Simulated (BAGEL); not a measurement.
# C3H6S (allyl mercaptan): RI-MP2/6-31G(d) (density fitting with qzvpp-jkfit, spherical functions)

What is the energy change on altering one bond length of C3H6S (allyl mercaptan) at RI-MP2/6-31G* (density fitting with qzvpp-jkfit, spherical functions)? 

The calculation is run with BAGEL 1.2.2.

**1. The molecule**

C3H6S: 10 atoms, total charge 0, spin state singlet. As SMILES, `C=CCS`. Geometry: relaxed at PBE0-D4/def2-TZVP. This is one conformer, not always the lowest.

Bond lengths: C1–C2 1.325 Å, C2–C3 1.487 Å, C3–S4 1.822 Å, C1–H5 1.086 Å, C1–H6 1.083 Å, C2–H7 1.088 Å, C3–H8 1.092 Å, C3–H9 1.092 Å, S4–H10 1.343 Å. Some angles: C1–C2–C3 124.4°, C2–C3–S4 113.4°, C1–C2–H7 119.6°, C3–C2–H7 116.0°, C2–C1–H5 121.4°, C2–C1–H6 121.6°, C2–C3–H8 110.8°, C2–C3–H9 111.6°, S4–C3–H8 104.9°, S4–C3–H9 108.3°.

**2. A single-point energy at RI-MP2/6-31G(d) (density fitting with qzvpp-jkfit, spherical functions)**

The input, input.json:

```json
{ "bagel": [

{
  "title": "molecule",
  "basis": "6-31gs.json",
  "df_basis": "qzvpp-jkfit",
  "angstrom": true,
  "geometry": [
    { "atom": "C", "xyz": [   -1.333300,    0.855100,   -0.524000 ] },
    { "atom": "C", "xyz": [   -0.218400,    0.566700,    0.131400 ] },
    { "atom": "C", "xyz": [    0.738500,   -0.499800,   -0.267300 ] },
    { "atom": "S", "xyz": [    0.871100,   -1.845200,    0.954400 ] },
    { "atom": "H", "xyz": [   -1.622000,    0.309600,   -1.417100 ] },
    { "atom": "H", "xyz": [   -1.999200,    1.642200,   -0.191100 ] },
    { "atom": "H", "xyz": [    0.039000,    1.128000,    1.027200 ] },
    { "atom": "H", "xyz": [    0.412000,   -0.988500,   -1.187500 ] },
    { "atom": "H", "xyz": [    1.738500,   -0.097800,   -0.444300 ] },
    { "atom": "H", "xyz": [    1.456800,   -1.121300,    1.921500 ] }
  ]
},
{ "title": "hf" },
{ "title": "mp2", "ncore": 8 }

]}
```

The basis set 6-31G* is read from a file made from the Basis Set Exchange's data (not shown).

Launch:

```console
$ BAGEL_NUM_THREADS=1 BAGEL input.json > input.out
```

Output:

```text
* using 1 threads per process

  ===============================================================
  ===============================================================

  *** Geometry ***

  { "atom" : "C", "xyz" : [     -2.519572,      1.615905,     -0.990216 ] },
  { "atom" : "C", "xyz" : [     -0.412716,      1.070908,      0.248310 ] },
  { "atom" : "C", "xyz" : [      1.395563,     -0.944485,     -0.505124 ] },
  { "atom" : "S", "xyz" : [      1.646140,     -3.486923,      1.803555 ] },
  { "atom" : "H", "xyz" : [     -3.065136,      0.585059,     -2.677931 ] },
  { "atom" : "H", "xyz" : [     -3.777940,      3.103308,     -0.361127 ] },
  { "atom" : "H", "xyz" : [      0.073699,      2.131611,      1.941127 ] },
  { "atom" : "H", "xyz" : [      0.778567,     -1.867994,     -2.244050 ] },
  { "atom" : "H", "xyz" : [      3.285289,     -0.184815,     -0.839605 ] },
  { "atom" : "H", "xyz" : [      2.752953,     -2.118950,      3.631109 ] },

  Number of auxiliary basis functions:      461

  Since a DF basis is specified, we compute 2- and 3-index integrals:
    o Being stored without compression. Storage requirement is 0.019 GB

  Number of basis functions:       72
  Number of electrons      :       40

    * METHOD: MOLECULE                             0.32

  *** RHF ***

  === Nuclear Repulsion ===
   148.2686147694

      * DIIS with orbital gradients will be used.

  === RHF iteration (6-31gs.json) ===
      0       -514.48278805          0.01423906           0.06
      1       -514.56460815          0.00442102           0.05
      2       -514.57289924          0.00148481           0.06
      3       -514.57394165          0.00015566           0.06
      4       -514.57396346          0.00006734           0.05
      5       -514.57396654          0.00001962           0.06
      6       -514.57396692          0.00000824           0.05
      7       -514.57396698          0.00000272           0.05
      8       -514.57396699          0.00000094           0.05
      9       -514.57396699          0.00000028           0.05
     10       -514.57396699          0.00000010           0.05
     11       -514.57396699          0.00000004           0.06
     12       -514.57396699          0.00000002           0.07
     13       -514.57396699          0.00000001           0.06
    * SCF iteration converged.

    * Permanent dipole moment:
           (   -0.109828,    -0.653358,     0.157453) a.u.

    * METHOD: HF                                   0.99

  *** RHF ***

  === Nuclear Repulsion ===
   148.2686147694

      * DIIS with orbital gradients will be used.

  === RHF iteration (6-31gs.json) ===
      0       -514.57396699          0.00000000           0.05
    * SCF iteration converged.

    * Permanent dipole moment:
           (   -0.109828,    -0.653358,     0.157453) a.u.

  === DF-MP2 calculation ===

    * freezing 8 orbitals
    * 3-index integral transformation done
    * assembly done

      MP2 correlation energy:   -0.4982131316      0.03

      MP2 total energy:       -515.0721801212

    * METHOD: MP2                                  0.17

  ===============================================================
```

Run time: 1.8 s. Hardware: 1 thread of Intel Xeon Platinum 8259CL at 2.50GHz (Skylake/Cascade Lake), shared host; peak memory 0.097 GiB.

**3. The distorted shape at the same level**

The input, job.json:

```json
{ "bagel" : [

{
  "title" : "molecule",
  "basis" : "6-31gs.json",
  "df_basis" : "qzvpp-jkfit",
  "angstrom" : "true",
  "geometry" : [
    { "atom" : "C", "xyz" : [   -1.500540,    0.898361,   -0.622313 ] },
    { "atom" : "C", "xyz" : [   -0.218400,    0.566700,    0.131400 ] },
    { "atom" : "C", "xyz" : [    0.738500,   -0.499800,   -0.267300 ] },
    { "atom" : "S", "xyz" : [    0.871100,   -1.845200,    0.954400 ] },
    { "atom" : "H", "xyz" : [   -1.789240,    0.352861,   -1.515413 ] },
    { "atom" : "H", "xyz" : [   -2.166440,    1.685461,   -0.289413 ] },
    { "atom" : "H", "xyz" : [    0.039000,    1.128000,    1.027200 ] },
    { "atom" : "H", "xyz" : [    0.412000,   -0.988500,   -1.187500 ] },
    { "atom" : "H", "xyz" : [    1.738500,   -0.097800,   -0.444300 ] },
    { "atom" : "H", "xyz" : [    1.456800,   -1.121300,    1.921500 ] }
  ]
},
{
  "title" : "hf"
},
{
  "title" : "mp2",
  "ncore" : 8
}

]}
```

The basis set 6-31G* is read from a file made from the Basis Set Exchange's data (not shown).

Launch:

```console
$ BAGEL_NUM_THREADS=1 BAGEL job.json > job.out
```

Output:

```text
* using 1 threads per process

  ===============================================================
  ===============================================================

  *** Geometry ***

  { "atom" : "C", "xyz" : [     -2.835610,      1.697656,     -1.176001 ] },
  { "atom" : "C", "xyz" : [     -0.412716,      1.070908,      0.248310 ] },
  { "atom" : "C", "xyz" : [      1.395563,     -0.944485,     -0.505124 ] },
  { "atom" : "S", "xyz" : [      1.646140,     -3.486923,      1.803555 ] },
  { "atom" : "H", "xyz" : [     -3.381174,      0.666811,     -2.863716 ] },
  { "atom" : "H", "xyz" : [     -4.093978,      3.185060,     -0.546911 ] },
  { "atom" : "H", "xyz" : [      0.073699,      2.131611,      1.941127 ] },
  { "atom" : "H", "xyz" : [      0.778567,     -1.867994,     -2.244050 ] },
  { "atom" : "H", "xyz" : [      3.285289,     -0.184815,     -0.839605 ] },
  { "atom" : "H", "xyz" : [      2.752953,     -2.118950,      3.631109 ] },

  Number of auxiliary basis functions:      461

  Since a DF basis is specified, we compute 2- and 3-index integrals:
    o Being stored without compression. Storage requirement is 0.019 GB

  Number of basis functions:       72
  Number of electrons      :       40

    * METHOD: MOLECULE                             0.32

  *** RHF ***

  === Nuclear Repulsion ===
   144.4925401289

      * DIIS with orbital gradients will be used.

  === RHF iteration (6-31gs.json) ===
      0       -514.45051542          0.01285455           0.06
      1       -514.52623596          0.00395174           0.05
      2       -514.53334691          0.00146509           0.05
      3       -514.53444555          0.00039188           0.05
      4       -514.53450834          0.00009825           0.05
      5       -514.53451789          0.00003614           0.05
      6       -514.53451905          0.00001545           0.05
      7       -514.53451930          0.00000732           0.05
      8       -514.53451938          0.00000208           0.05
      9       -514.53451938          0.00000089           0.05
     10       -514.53451938          0.00000032           0.05
     11       -514.53451938          0.00000016           0.05
     12       -514.53451938          0.00000004           0.05
     13       -514.53451938          0.00000001           0.05
     14       -514.53451938          0.00000001           0.05
    * SCF iteration converged.

    * Permanent dipole moment:
           (   -0.138452,    -0.617377,     0.148280) a.u.

    * METHOD: HF                                   0.95

  *** RHF ***

  === Nuclear Repulsion ===
   144.4925401289

      * DIIS with orbital gradients will be used.

  === RHF iteration (6-31gs.json) ===
      0       -514.53451938          0.00000000           0.05
    * SCF iteration converged.

    * Permanent dipole moment:
           (   -0.138452,    -0.617377,     0.148280) a.u.

  === DF-MP2 calculation ===

    * freezing 8 orbitals
    * 3-index integral transformation done
    * assembly done

      MP2 correlation energy:   -0.5105072146      0.03

      MP2 total energy:       -515.0450265990

    * METHOD: MP2                                  0.16

  ===============================================================
```

It took 1.7 s on 1 thread of Intel Xeon Platinum 8259CL at 2.50GHz (Skylake/Cascade Lake), shared host; peak memory 0.099 GiB.

**4. Summary of results**

Level: RI-MP2/6-31G* (density fitting with qzvpp-jkfit, spherical functions), 8 core orbitals frozen.

| quantity | value |
| --- | --- |
| first shape: total energy | -515.07218 Eh |
| first shape: correlation energy (8 core orbitals frozen) | -498.2 mEh |
| distorted shape: total energy | -515.04503 Eh |
| distorted shape: correlation energy (8 core orbitals frozen) | -510.5 mEh |
| energy change with the C1–C2 bond stretched from 1.325 to 1.524 Å | 0.739 eV |

What this shows: With the C1–C2 bond stretched from 1.325 to 1.524 Å the energy rises by 0.74 eV (71.3 kJ/mol). The first shape isn't relaxed at this level, so the change isn't measured from a minimum.
